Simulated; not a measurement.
Reaction: C3H5F (SMILES C(/F)=C/C) → CH3 (SMILES [CH3], doublet) + C2H2F (SMILES [H]/[C]=C/F, doublet) (the C-C bond breaks)
Each species at its own B3LYP-D3(BJ)/def2-TZVP minimum.

Property: bond dissociation energy (enthalpy at 298 K, B3LYP-D3(BJ) rigid-rotor harmonic-oscillator terms), in kJ/mol. UHF or UKS for unpaired electrons; spin-orbit terms are left out. CBS(X,Y): correlation extrapolated as X^-3, Hartree-Fock from the larger set. A bracket is a step between two methods taken in the basis named. The functionals are non-relativistic, so their misses hold any scalar relativity. Double hybrids freeze cores in their MP2 part. 'core' is core correlation in cc-pwCVTZ, 'X2C' scalar relativity in cc-pVTZ-DK, both at CCSD(T). The UHF reference of C2H2F ([H]/[C]=C/F, doublet) is spin-contaminated (<S^2> up to 0.18 over the pure value in the sets run).

CCSD(T)/CBS(cc-pVTZ,cc-pVQZ) + [CCSDT(Q) - CCSD(T)]/cc-pVDZ + core + X2C gives 440.7 kJ/mol.

How far off this value is PBE/def2-TZVPD, in which direction, and which of these levels come nearer: r2SCAN/def2-TZVPD, B3LYP/def2-TZVPD, PBE0/def2-TZVPD, wB97M-V/def2-TZVPD, B2PLYP/def2-TZVPD, CCSD(T)/CBS(cc-pVTZ,cc-pVQZ) + core + X2C?

PBE gives 431.5 kJ/mol, 9.2 kJ/mol below it. Differences of the others: r2SCAN/def2-TZVPD -35.4; B3LYP/def2-TZVPD -27.6; PBE0/def2-TZVPD -12.0; wB97M-V/def2-TZVPD 1.9; B2PLYP/def2-TZVPD -14.6; CCSD(T)/CBS(cc-pVTZ,cc-pVQZ) + core + X2C 1.7 kJ/mol. Nearer than PBE: wB97M-V/def2-TZVPD, CCSD(T)/CBS(cc-pVTZ,cc-pVQZ) + core + X2C.
